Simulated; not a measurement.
Ideal-gas functions of CH6OSi, SMILES `C[SiH2]O` at 800 K and 1 bar, from a frequency run at PBE0-D4/def2-TZVP.

Molar mass 62.14 g/mol, point group C1 (symmetry number 1), electronic degeneracy 1, moments of inertia 25.554, 77.987, 93.333 u Å². Harmonic wavenumbers (cm⁻¹, unscaled): 167, 171, 254, 497, 676, 696, 756, 844, 880, 902, 949, 967, 1276, 1445, 1448, 2188, 2238, 3046, 3127, 3137, 3930.

Use S(trans) = R[1.5 ln M + 2.5 ln T − 1.1517]; rotational temperatures θ = 24.2544 K / I; S(rot) = R[ln(√π/σ · √(T³/θAθBθC)) + 1.5]; for each mode x = 1.438777 ν̃/T, S = R[x/(eˣ − 1) − ln(1 − e⁻ˣ)] and H = RT x/(eˣ − 1); 1 cm⁻¹ = 0.0119627 kJ/mol; R = 8.31446 J/(mol·K).

Question: By hand: the entropy, in J/(mol·K).

Answer: Translation 180.9. Rotation: θ = 0.9491, 0.311, 0.2599 K, giving 111.3. Vibration, mode by mode: 18.35, 18.15, 14.90, 9.52, 7.18, 6.97, 6.37, 5.60, 5.31, 5.15, 4.81, 4.69, 3.02, 2.38, 2.37, 0.82, 0.76, 0.23, 0.20, 0.20, 0.06, in all 117.0. Electronic 0.0. Sum 409.2 J/(mol·K).

Question: By hand: H − E and G − E in kJ/mol, counted from the electronic energy.

Answer: Zero-point energy ½ × 29594 × 0.0119627 = 177.0; thermal vibration 49.8; translation, rotation and pV give 4 RT = 26.6. H − E = 253.4 kJ/mol, and G − E = 253.4 − 800 × 409.2/1000 = -74.0 kJ/mol.

Vibration gives 29 % of the entropy. The sum counts one conformer and one mirror image; others add a mixing term.

Wall times of runs on this molecule (9 atoms): PBE0-D4/def2-TZVP relaxation, 23 s; PBE0-D4/def2-TZVP vibrational analysis, 2.1 min. They ran on 2 threads (processor not recorded). The program was a development build.
